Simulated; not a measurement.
Compare A (`CCCC=O`) with its isomer B (`CC(C)C=O`).

Computed with an electronic-structure code on PBE0-D4/def2-TZVP structures; ΔE is electronic, products minus reactants. CBS: MP2 limit from def2 TZ/QZ plus the TZ coupled-cluster correction, frozen cores. Functionals use def2-TZVPP. B3LYP here is the variant with VWN-RPA as its local correlation; programs differ in this. One conformer a species, not always the lowest.

Problem. Which is lower in electronic energy at CCSD(T)/CBS, and by how much? (An estimate is asked.)

Solution. The program gave: B, by 1.1 kcal/mol.

Problem. Give E(B) − E(A) in kcal/mol with r2SCAN-D4, B2PLYP, PBE-D4, B3LYP-D4, B3LYP, CCSD(T)/def2-SVP, PBE0-D4. (Estimate.)

Solution. The calculation gave: r2SCAN-D4 -0.9, B2PLYP -0.7, PBE-D4 -0.7, B3LYP-D4 -0.7, B3LYP -0.2, CCSD(T)/def2-SVP -1.1, PBE0-D4 -0.7. None reverses the order clearly.

Problem. Does the order hold for the free energy at 298.15 K (harmonic terms from PBE0-D4)? (Estimate.)

Solution. The program gave: Yes: G(B) − G(A) = -1.1 kcal/mol, for one conformer each.

Largest T1 diagnostic: 0.012.

Leaving LDA and LC-ωPBE aside and taking each functional with its dispersion term where it has one, the values, not all of them listed here, spread over 0.4 kcal/mol, from revPBE-D4 to HSE06-D4. In def2-TZVPP, CCSD(T) changes the Hartree–Fock value by −1.2 kcal/mol (the triples alone add −0.2 kcal/mol) and MP2 changes it by −1.5 kcal/mol.

Wall times of runs on species here (13 atoms): revPBE-D4/def2-TZVPP single point (2 runs), 1.9 to 2 s each; PBE0-D4/def2-TZVPP single point (2 runs), 2.1 to 2.5 s each; CCSD(T)/def2-SVP single point (2 runs), 4.2 to 6.5 s each; CCSD(T)/def2-TZVPP single point (2 runs), 1.7 to 3.3 min each. They ran on 4 threads of Arm Neoverse V2 or Intel Xeon Platinum 8375C. The hosts were shared with other jobs. The program was a development build.
